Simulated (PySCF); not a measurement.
Field gradients at the hydrogen positions

C₂H₉OP₃.
Z-matrix (Å and degrees, GFN2-xTB geometry), rows numbered from 1:
```
C 
P   1  1.8342
O   2  1.4711  1  113.26
P   2  2.1878  1  105.91  3   128.24
C   2  1.8502  1  104.75  3  -125.15
P   5  1.8509  2  107.38  1   -91.63
H   1  1.0891  2  107.51  3   -59.82
H   1  1.0889  2  108.29  3    57.48
H   1  1.0866  2  111.75  3   179.60
H   4  1.3959  2   90.50  1   -84.85
H   4  1.3932  2   89.72  1  -177.19
H   5  1.0919  2  111.16  1    32.59
H   5  1.0942  2  106.71  1   151.24
H   6  1.3978  5   95.75  2   169.08
H   6  1.3948  5   96.05  2    76.01
```

Level: PBE0/pcSseg-1 (PySCF, non-relativistic); Q(2H) = 0.00286 b; rigid geometry, the same for H and D, with no vibrational averaging.

Question: Rank these positions by the coupling χzz of a deuteron there, largest first.
A. H11 (P–H hydrogen)
B. H7 (methyl hydrogen)
C. H13 (methylene hydrogen)

Answer: B (210 kHz), C (203 kHz), A (135 kHz).

Tabulate Vzz, the asymmetry η and χzz = 234.96 MHz × Q × Vzz for every hydrogen position.

```
atom  bonded to  bond length (Å)  Vzz (au)     η  χzz (kHz)
  H7         C1            1.089    0.3126  0.02        210
  H8         C1            1.089    0.3137  0.01        211
  H9         C1            1.087    0.3174  0.01        213
 H10         P4            1.396    0.1992  0.09        134
 H11         P4            1.393    0.2010  0.10        135
 H12         C5            1.092    0.3094  0.01        208
 H13         C5            1.094    0.3027  0.01        203
 H14         P6            1.398    0.1983  0.07        133
 H15         P6            1.395    0.1997  0.10        134
```

Average by the element that carries the hydrogen.

on C: 209 kHz over 5 positions, mean bond length 1.090 Å; on P: 134 kHz over 4 positions, mean bond length 1.395 Å.

The structure is a single GFN2-xTB conformer in the gas phase; no vibrational or solvent corrections. GFN2-xTB bond lengths can be off by several hundredths of an ångström, more for odd bonds, and the gradients follow them. The basis is small and wasn't made for field gradients, so the couplings can be 20 % off.

Time and hardware: the PBE0/pcSseg-1 NMR shielding run behind this (15 atoms in its input) took 82 s of wall time on one thread (processor not recorded).
